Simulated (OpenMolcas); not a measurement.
# C4H4 (1-buten-3-yne): HF/def2-SVP (RICD fitting, fitting threshold 0.0001)

What is the vertical singlet–triplet gap of C4H4 (1-buten-3-yne) at HF/def2-SVP (RICD fitting, fitting threshold 0.0001)? 

Program for the calculation: OpenMolcas 26.06.

### 1 The system as given

The species is C4H4 (8 atoms), meant as a singlet with charge 0. As SMILES, `C#CC=C`. The shape is that of a PBE0-D4/def2-TZVP optimisation.

Bond lengths: C1–C2 1.203 Å, C2–C3 1.418 Å, C3–C4 1.332 Å, C1–H5 1.064 Å, C3–H6 1.087 Å, C4–H7 1.083 Å, C4–H8 1.083 Å. Angles: C1–C2–C3 178.4°, C2–C3–C4 124.2°, C2–C1–H5 179.5°, C2–C3–H6 116.0°, C4–C3–H6 119.8°, C3–C4–H7 120.7°, C3–C4–H8 121.4°, H7–C4–H8 117.8°.

### 2 Energy and forces at HF/def2-SVP (RICD fitting, fitting threshold 0.0001)

Contents of job.inp:

```
* C4H4 Hartree-Fock
&GATEWAY
BasLib=$CurrDir
Coord
8
bohr
C     -2.06246599     2.98614522    -1.69005766
C     -0.65074609     1.57981104    -0.59545270
C      1.05316327    -0.01885947     0.71607392
C      0.84589811    -2.52516543     0.82000886
H     -3.32075903     4.21633803    -2.66334221
H      2.60729293     0.91791557     1.67866261
H      2.21026147    -3.64579192     1.85433155
H     -0.68264467    -3.51037415    -0.12020548
Basis=def2-SVP
Group=NoSym
RICD
CDThreshold=0.0001
&SEWARD
&SCF
PrOrbitals=1 1
&ALASKA
```

The basis set def2-SVP is read from a file made from the Basis Set Exchange's data (not shown).

Run with:

```bash
$ export MOLCAS_MEM=1860
$ pymolcas job.inp > job.log
```

Output, shortened:

```text
--- Start Module: gateway ---
[...]
--- Stop Module: gateway /rc=_RC_ALL_IS_WELL_ ---
[...]
      Basis functions           76
[...]
--- Start Module: scf ---
[...]
       Convergence after  12 Iterations
[...]
::    Total SCF energy                               -153.5956652337
[...]
      Total spin, S                                     0.0000000000
[...]
      Total electronic charge=   28.000000
      Total            charge=   -0.000000
[...]
      Dipole Moment (debye):
      Origin of the operator (angstrom)=   -0.0910    0.2260   -0.0838
                   X=  1.9281E-01               Y= -4.1425E-01               Z=  1.7124E-01           Total=  4.8796E-01
      Quadrupole Moment (debye*angstrom):
[...]
--- Stop Module: scf /rc=_RC_ALL_IS_WELL_ ---
[...]
--- Start Module: alaska ---
[...]
 *              Molecular gradients               *
 **************************************************
  Irreducible representation: a
 ------------------------------------------------------------------------------------------
                              X                       Y                       Z
 ------------------------------------------------------------------------------------------
  C1               -1.40600805076430E-02    1.45097106251413E-02   -1.09529472934362E-02
  C2                2.55937143301495E-02   -2.55126876964606E-02    1.98394068150192E-02
  C3               -1.25152785542233E-02    1.77014151786139E-02   -1.02126894824783E-02
  C4               -5.45210359268966E-04   -7.23021347790009E-03    3.33657491337958E-04
  H5                4.19553087976254E-04   -5.32393566029299E-04    3.38317812211608E-04
  H6                1.25345051962533E-03    1.09207609493200E-03    7.49962314252839E-04
  H7                6.30561515206907E-04   -1.48712453124755E-04    4.35358213318304E-04
  H8               -7.76710031851202E-04    1.20805294913318E-04   -5.31065870232661E-04
[...]
--- Stop Module: alaska /rc=_RC_ALL_IS_WELL_ ---
[...]
```

Wall time 3.6 s (1 thread of Arm Neoverse V1, shared host); peak memory 0.093 GiB.

### 3 The triplet, same level

Contents of job.input:

```
* C4H4 Hartree-Fock

&GATEWAY
 BasLib
 $CurrDir
 Coord
 8
 bohr
 C     -2.06246599     2.98614522    -1.69005766
 C     -0.65074609     1.57981104    -0.59545270
 C      1.05316327    -0.01885947     0.71607392
 C      0.84589811    -2.52516543     0.82000886
 H     -3.32075903     4.21633803    -2.66334221
 H      2.60729293     0.91791557     1.67866261
 H      2.21026147    -3.64579192     1.85433155
 H     -0.68264467    -3.51037415    -0.12020548
 Basis
 def2-SVP
 Group
 NoSym
 RICD
 CDThreshold
 0.0001

&SEWARD

&SCF
 UHF
 Spin
 3
 PrOrbitals
 1 1

&ALASKA
```

The basis set def2-SVP is read from a file made from the Basis Set Exchange's data (not shown).

Run with:

```bash
$ export MOLCAS_MEM=1860
$ pymolcas job.input > job.log
```

Output, shortened:

```text
--- Start Module: gateway ---
[...]
--- Stop Module: gateway /rc=_RC_ALL_IS_WELL_ ---
[...]
      Basis functions           76
[...]
--- Start Module: scf ---
[...]
       Convergence after  23 Iterations
[...]
::    Total SCF energy                               -153.4932521246
[...]
      Total spin, S                                     1.0550536609
[...]
      Total electronic charge=   28.000000
      Total            charge=   -0.000000
[...]
      Dipole Moment (debye):
      Origin of the operator (angstrom)=   -0.0910    0.2260   -0.0838
                   X=  1.6108E-01               Y= -1.6239E-01               Z=  1.2512E-01           Total=  2.6071E-01
      Quadrupole Moment (debye*angstrom):
[...]
--- Stop Module: scf /rc=_RC_ALL_IS_WELL_ ---
[...]
--- Start Module: alaska ---
[...]
 *              Molecular gradients               *
 **************************************************
  Irreducible representation: a
 ------------------------------------------------------------------------------------------
                              X                       Y                       Z
 ------------------------------------------------------------------------------------------
  C1                2.77914376727599E-02   -2.52502806050767E-02    2.13100460472511E-02
  C2               -5.18948525259635E-02    4.48256317500320E-02   -3.95638630892521E-02
  C3                4.37050495526403E-03   -2.17457807419920E-01    2.41782089445683E-02
  C4                1.70242891780641E-02    1.97823320153656E-01   -7.75306336473491E-03
  H5                2.88153235353139E-04   -3.99974409964976E-04    2.34815890636453E-04
  H6                2.52712318863102E-03   -7.15151419521387E-04    1.78034473770383E-03
  H7                2.34645258493726E-03    5.65179192002496E-04    1.53918664543751E-03
  H8               -2.45310828897782E-03    6.09082758786794E-04   -1.72567581162641E-03
[...]
--- Stop Module: alaska /rc=_RC_ALL_IS_WELL_ ---
[...]
```

It took 6.3 s on 1 thread of Arm Neoverse V1, shared host; peak memory 0.093 GiB.

### 4 What came out

Level: HF/def2-SVP (RICD fitting, fitting threshold 0.0001).

| quantity | value |
| --- | --- |
| singlet: total energy | -153.59567 Eh |
| singlet: dipole moment | 0.49 D |
| singlet: HOMO energy | -9.41 eV |
| singlet: LUMO energy | 3.07 eV |
| singlet: HOMO–LUMO gap | 12.48 eV |
| singlet: largest force on an atom | 2.120 eV/Å |
| triplet: total energy | -153.49325 Eh |
| triplet: dipole moment | 0.26 D |
| triplet: HOMO energy (highest over α and β) | -6.86 eV |
| triplet: LUMO energy (lowest over α and β) | 0.67 eV |
| triplet: ⟨S²⟩ | 2.168 |
| triplet: largest force on an atom | 11.253 eV/Å |
| vertical energy of the triplet above the singlet | 2.787 eV |

**Reading.** At this shape the triplet lies 2.79 eV (269 kJ/mol) above the singlet. The largest force (singlet) is 2.12 eV/Å: the shape isn't a stationary point for this species at this level. Mulliken charges (singlet) run from -0.31 on C1 to +0.17 on C2; they depend strongly on the basis. ⟨S²⟩ (triplet) is 2.17 where a pure triplet has 2.00: the reference is spin-contaminated. Mulliken charges (triplet) run from -0.30 on C1 to +0.14 on C2; they depend strongly on the basis.
